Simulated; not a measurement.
# What a trial cell of NaCd relaxes into

All numbers below come from an electronic-structure code, DFT PBE, scalar-relativistic, plane waves, PAW. Cutoff 420 eV, Γ-centred k mesh, Gaussian smearing, no spin polarisation in the final step.

NaCd was placed on the sites of a reported FeO cell (R-3m, No. 166), with Na in place of Fe, Cd in place of O, at a guessed volume.

```
Na Cd
1.0
     2.02598    1.16970    3.35837
    -2.02598    1.16970    3.35837
     0.00000   -2.33939    3.35837
Na Cd
1 1
Direct
  0.00000 0.00000 0.00000
  0.50000 0.50000 0.50000
```

Cell and atoms relax at zero pressure; the relaxation can't lower the symmetry of the start. After a coarse first stage the cell is made exact in the group found at 0.06 Å.

The zero of energy is the elements' standard structures at the same level; no fitted shifts are applied.

(1) Which crystal results?

(2) What are its volume, energy, density and gap?

Answers

(1) It keeps R-3m (No. 166), but not the shape of the type it started on. The result has the CuPt (L1_1) structure. Conventional cell: a = 3.403 Å, c = 16.218 Å. Na has 6 Cd at 3.34 Å and 6 Na at 3.40 Å; Cd has 6 Na at 3.34 Å and 6 Cd at 3.40 Å.

```cif
data_structure
_symmetry_space_group_name_H-M 'R-3m:H'
_symmetry_Int_Tables_number 166
_cell_length_a 3.4029
_cell_length_b 3.4029
_cell_length_c 16.2178
_cell_angle_alpha 90.000
_cell_angle_beta 90.000
_cell_angle_gamma 120.000
_cell_volume 162.64
loop_
_atom_site_label
_atom_site_type_symbol
_atom_site_symmetry_multiplicity
_atom_site_Wyckoff_symbol
_atom_site_fract_x
_atom_site_fract_y
_atom_site_fract_z
_atom_site_occupancy
Na1 Na 3 a 0.00000 0.00000 0.00000 1
Cd1 Cd 3 b 0.66667 0.33333 0.83333 1
```

(2) The volume per atom is 27.11 Å³. The density is 4.15 g/cm³, the energy over the elements is -0.03 eV/atom and the gap on the 18×18×18 mesh is 0 eV (a metal).

The final run used a 18×18×18 mesh on its 2-atom cell and 0.10 eV smearing. The k mesh leaves about 4 meV/atom of noise in metals. A structure relaxed within its symmetry needn't be a true minimum. The steps took roughly 6 core-minutes in all.